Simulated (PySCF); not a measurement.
Gas-phase reaction: 2 CH3COOH = 2 CH3CHO (ethanal) + O2

Computed with PySCF and rigid-rotor harmonic-oscillator thermochemistry at 1 bar. 'Table' is the NASA 1993 thermochemical table (part measured, part estimated). † marks an energy on the PBE0/def2-TZVP geometry and frequencies. CCSD(T) freezes the core. Open shells (unrestricted): O2 (multiplicity 3); the rest are closed-shell singlets. B3LYP is the form with VWN-RPA correlation. CCSD(T) isn't extrapolated to the basis-set limit.

Levels: a) HF/def2-TZVP†; b) CCSD(T)/def2-TZVPP†; c) LDA/def2-TZVP†; d) ωB97X-V/def2-TZVP†; e) B3LYP/def2-TZVP†.

Order the levels by the distance of their ΔH°(298 K) from the table for this reaction, closest first.

b (-14 kJ), d (-27 kJ), e (-47 kJ), c (+60 kJ), a (-88 kJ)

The table gives 532 kJ. The order holds for this reaction alone, and for the 1993 entries, some of which have been revised since.
